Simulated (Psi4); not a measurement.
# HF/6-31+G(d,p) (spherical functions, sweep point 5) run of C2H2N2 (SMILES [H]/N=C/C#N)

Aim: the vertical ionisation energy of C2H2N2 at HF/6-31+G** (spherical functions, sweep point 5), from 2 runs. 

The calculation is run with Psi4 1.11.

**1. The system as given**

C2H2N2: 6 atoms, total charge 0, spin state singlet. As SMILES, `[H]/N=C/C#N`. The coordinates come from a GFN2-xTB relaxation.

Bond lengths: N1–C2 1.145 Å, C2–C3 1.425 Å, C3–N4 1.256 Å, C3–H5 1.101 Å, N4–H6 1.017 Å. Angles: N1–C2–C3 177.4°, C2–C3–N4 120.5°, C2–C3–H5 112.8°, N4–C3–H5 126.8°, C3–N4–H6 115.9°.

**2. A single-point energy at HF/6-31+G(d,p) (spherical functions, sweep point 5)**

job.dat

```
memory 1600 MB

molecule system {
  0 1
  N      1.30101975    -3.68082744     2.17732354
  C      0.76460209    -1.85828108     1.14368115
  C      0.21384141     0.44996269    -0.12986198
  N     -1.93007178     0.81938525    -1.07674705
  H      1.82991629     1.75893818    -0.15801890
  H     -2.17930776     2.51082241    -1.95635787
  units bohr
  symmetry c1
}

set {
  puream true
  scf_type pk
}

energy("scf/6-31+G**")
print_variables()
```

Started as:

```console
$ psi4 -i job.dat -o job.out -n 1
```

job.out:

```text
[...]
  Running in c1 symmetry.
[...]
  Nuclear repulsion =   90.977759880673560
[...]
  Multiplicity = 1
[...]
  Nalpha       = 14
  Nbeta        = 14
[...]
    Number of basis functions: 82
[...]
   @RHF iter   1:  -185.66568335295719   -1.05969e+00   5.32715e-03 ADIIS/DIIS
[...]
   @RHF iter  10:  -185.76664651282144   -3.08334e-08   5.53854e-07 DIIS
[...]
    Orbital Energies [Eh]
    ---------------------
    Doubly Occupied:
       1A    -15.623615     2A    -15.609781     3A    -11.354959
       4A    -11.297866     5A     -1.282302     6A     -1.239972
       7A     -0.962977     8A     -0.752354     9A     -0.718421
      10A     -0.581390    11A     -0.556156    12A     -0.496117
      13A     -0.477192    14A     -0.455449
[...]
  @RHF Final Energy:  -185.76664651282144
   => Energetics <=
    Nuclear Repulsion Energy =             90.9777598806735597
    One-Electron Energy =                -430.6716792019230411
    Two-Electron Energy =                 153.9272728084280573
    Total Energy =                       -185.7666465128214384
[...]
 Multipole Moments:
 ------------------------------------------------------------------------------------
     Multipole            Electronic (a.u.)      Nuclear  (a.u.)        Total (a.u.)
 ------------------------------------------------------------------------------------
 L = 1.  Multiply by 2.5417464519 to convert [e a0] to [Debye]
 Dipole X            :          0.5119678           -0.2196096            0.2923582
 Dipole Y            :         -1.4046183            3.0868434            1.6822251
 Dipole Z            :          0.8407525           -1.5165124           -0.6757598
 Magnitude           :                                                    1.8363023
[...]
```

Run time: 1.3 s. Hardware: 1 thread of AMD EPYC 9R45 (Zen 5), shared host; peak memory 0.27 GiB.

**3. The doublet cation**

calc.dat

```
memory 1.6 GB

molecule system {
  1 2
  N      1.30101975    -3.68082744     2.17732354
  C      0.76460209    -1.85828108     1.14368115
  C      0.21384141     0.44996269    -0.12986198
  N     -1.93007178     0.81938525    -1.07674705
  H      1.82991629     1.75893818    -0.15801890
  H     -2.17930776     2.51082241    -1.95635787
  units bohr
  symmetry c1
}

set {
  reference uhf
  puream    true
  scf_type  pk
  maxiter   150
}

energy('hf/6-31+G**')
```

Started as:

```console
$ psi4 -n 1 calc.dat calc.out
```

calc.out:

```text
[...]
  Running in c1 symmetry.
[...]
  Nuclear repulsion =   90.977759880673560
[...]
  Multiplicity = 2
[...]
  Nalpha       = 14
  Nbeta        = 13
[...]
    Number of basis functions: 82
[...]
   @UHF iter   1:  -185.23384427179525   -6.27846e-01   5.37190e-03 DIIS/ADIIS
[...]
   @UHF iter  20:  -185.39770050992945   -2.07313e-07   6.18224e-07 DIIS
[...]
   @S^2 Observed:                1.122387671E+00
[...]
    Orbital Energies [Eh]
    ---------------------
    Alpha Occupied:
       1A    -16.029646     2A    -15.828806     3A    -11.646357
       4A    -11.523567     5A     -1.656272     6A     -1.452464
       7A     -1.253940     8A     -1.088564     9A     -1.063836
      10A     -0.916592    11A     -0.898594    12A     -0.771727
      13A     -0.707915    14A     -0.706360
    Alpha Virtual:
      15A     -0.192107    16A     -0.128585    17A     -0.075909
      18A     -0.071547    19A     -0.052419    20A     -0.030491
      21A     -0.007599    22A     -0.003323    23A      0.001823
      24A      0.004589    25A      0.023682    26A      0.036605
[...]
  @UHF Final Energy:  -185.39770050992945
   => Energetics <=
    Nuclear Repulsion Energy =             90.9777598806735597
    One-Electron Energy =                -422.8672591300639851
    Two-Electron Energy =                 146.4917987394609895
    Total Energy =                       -185.3977005099294502
  UHF NO Occupations:
  HONO-2 :   12  A 1.9707811
  HONO-1 :   13  A 1.8636779
[...]
 Multipole Moments:
 ------------------------------------------------------------------------------------
     Multipole            Electronic (a.u.)      Nuclear  (a.u.)        Total (a.u.)
 ------------------------------------------------------------------------------------
 L = 1.  Multiply by 2.5417464519 to convert [e a0] to [Debye]
 Dipole X            :         -0.4793176           -0.2196096           -0.6989272
 Dipole Y            :         -0.4870873            3.0868434            2.5997561
 Dipole Z            :          0.0561724           -1.5165124           -1.4603399
 Magnitude           :                                                    3.0626498
[...]
```

Wall time 1.6 s (1 thread of AMD EPYC 9R45 (Zen 5), shared host); peak memory 0.28 GiB.

**4. Results**

At HF/6-31+G** (spherical functions, sweep point 5):

| quantity | value |
| --- | --- |
| singlet C2H2N2: total energy | -185.76665 Eh |
| singlet C2H2N2: dipole moment | 4.67 D |
| singlet C2H2N2: HOMO energy | -12.39 eV |
| singlet C2H2N2: LUMO energy | 1.33 eV |
| singlet C2H2N2: HOMO–LUMO gap | 13.73 eV |
| doublet cation: total energy | -185.39770 Eh |
| doublet cation: HOMO energy (highest over α and β) | -19.22 eV |
| doublet cation: LUMO energy (lowest over α and β) | -7.71 eV |
| doublet cation: ⟨S²⟩ | 1.122 |
| vertical ionisation energy (to the doublet cation) | 10.040 eV |

**Reading.** Removing an electron at fixed nuclei costs 10.04 eV (232 kcal/mol). −ε(HOMO) before ionisation, 12.39 eV, is 2.35 eV above this ionisation energy. ⟨S²⟩ (doublet cation) is 1.12 where a pure doublet has 0.75: the reference is spin-contaminated.
